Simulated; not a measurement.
PbS (rock salt, Fm-3m), DFT-r²SCAN with PAW potentials, all energies at zero smearing, with the estimated change up to a 700 eV cutoff added, with one set of potentials and settings (totals compare only within such a set). Cell of 2 atoms (1 S, 1 Pb): -12828.004 eV.

```json
[
 {"element": "S", "reference phase": "P2/c, 32 atoms in the cell", "E (eV/atom)": "-905.8156"},
 {"element": "Pb", "reference phase": "Fm-3m, 1 atoms in the cell", "E (eV/atom)": "-11920.8594"}
]
```

Formation energy per atom, worked out: (-12828.004 − 1×(-905.8156) − 1×(-11920.8594))/2 = -0.664 eV/atom (-64 kJ per mol of atoms), at 0 K, without zero-point energy or fitted corrections.

Measured, for comparison: ΔH_f (eV/atom) -0.51 [room temperature; 298 K; as given in McBride, Gordon, Reno, NASA TM-4513 (1993)] against -0.66. The calculation is for a static lattice.

The r²SCAN relaxation kept the symmetry of its start; of distortions, only those at the zone centre were tested. The references are the lowest solids computed at this level, not always the standard phases. Spin–orbit coupling is left out wherever it is not named.

Potentials: the later of the program's two PAW sets.
